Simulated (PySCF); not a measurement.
Identify the unknown among the candidates.

- NMR, other nuclei: isotropic shieldings of nuclei other than C and H, by class: 116 (1 B), 24 (1 N) ppm [GIAO KT2/pcSseg-1]
- UV, first state: lowest singlet excitation: 5.95 eV (208 nm, f = 0.000) [TDDFT wB97X-D/def2-SVPD]
- Dipole: 7.37 D [wB97X-D/def2-SVPD]
- Rotational structure: rotational constants A, B, C: 3.830, 1.340, 1.339 GHz [PBE0-D3(BJ)/def2-SVP]
- 1H NMR: chemical shifts (computed TMS as zero) by class: 2.19 (3 H), -0.09 (9 H) ppm [GIAO KT2/pcSseg-1]
- 13C NMR: chemical shifts (computed TMS as zero) by class: 104.8 (1 C), 12.1 (3 C), 2.6 (1 C) ppm [GIAO KT2/pcSseg-1]
- Couplings: largest of the computed one-bond spin–spin couplings (means over like bonds): 13C–1H +144.4 (×3), 13C–1H +123.3 (×9), 13C–13C +75.4, 13C–11B +50.8 (×3), 15N–13C -47.7, 15N–11B -3.8 Hz [B3LYP/pcJ-1, spin–dipole term left out for some pairs]
- Polarisability: 89.4 au [wB97X-D/def2-SVPD]

Electronic properties: PySCF, gas phase, density fitting. Levels stand in brackets. Geometry: PBE0-D3(BJ)/def2-SVP; no solvent, vibrations or thermal averaging. NMR classes are plain means over equivalent atoms (diastereotopic ones count apart unless rotation or inversion swaps them), as if these changed places fast.

**Question.** Which candidate is it?
A. `C[N+]#[C-]->B(C)(C)C` (B(CNMe)Me3)
B. `CC#N->B(C)(C)C` (B(NCMe)Me3)
C. `N#C/C=C\C#N` (maleonitrile)

**Answer.** B. It is `CC#N->B(C)(C)C`. 5 carbons fall into 3 classes; from least to most shielded: carbon bonded to C and N (104.8 ppm), carbon bonded to B and 3 H (12.1 ppm, 3 C), carbon bonded to C and 3 H (2.6 ppm). Hydrogen classes from least to most shielded: 3 H on a carbon bonded to C and 3 H (2.19 ppm), 9 H on 3 like atoms (carbon bonded to B and 3 H) (-0.09 ppm). The other shieldings belong to: 116 ppm, boron bonded to 3 C and N; 24 ppm, nitrogen bonded to B and C. The couplings run between: +144.4 Hz, carbon bonded to C and 3 H and its hydrogen (with 2 like pairs); +123.3 Hz, carbon bonded to B and 3 H and its hydrogen (with 8 like pairs); +75.4 Hz, carbon bonded to C and N and carbon bonded to C and 3 H; +50.8 Hz, carbon bonded to B and 3 H and boron bonded to 3 C and N (with 2 like pairs); -47.7 Hz, nitrogen bonded to B and C and carbon bonded to C and N; -3.8 Hz, nitrogen bonded to B and C and boron bonded to 3 C and N. By its constants the optimised geometry is a nearly prolate symmetric top.

The others, at the same levels:
- `C[N+]#[C-]->B(C)(C)C` fails: its computed 13C shifts are 144.6 (1 C), 27.2 (1 C), 10.4 (3 C) ppm, 1H shifts are 3.38 (3 H), -0.10 (9 H) ppm and dipole moment is 6.55 D (against 7.37 D).
- `N#C/C=C\C#N` fails: it has 2 hydrogens where the 1H data count 12; its computed lowest singlet excitation is 5.51 eV (225 nm, f = 0.364) (against 5.95 eV), static isotropic polarisability is 57.6 au (against 89.4 au) and rotational constant A is 7.575 GHz (against 3.830 GHz).

Wall time of the runs: KT2/pcSseg-1 NMR shielding (2 runs, 19 atoms), 32 to 37 s each; PBE0-D3(BJ)/def2-SVP geometry optimisation (2 runs, 8 to 19 atoms), 20 to 76 s each; TDDFT wB97X-D/def2-SVPD (3 runs, 8 to 19 atoms), 55 s to 3.5 min each; B3LYP/pcJ-1 indirect spin-spin coupling (19 atoms), 2 min. They ran on one thread of Arm Neoverse V1 or Arm Neoverse V2 (where recorded). The times give a sense of scale, and aren't a controlled comparison. Some hosts were shared, so the times are rough.
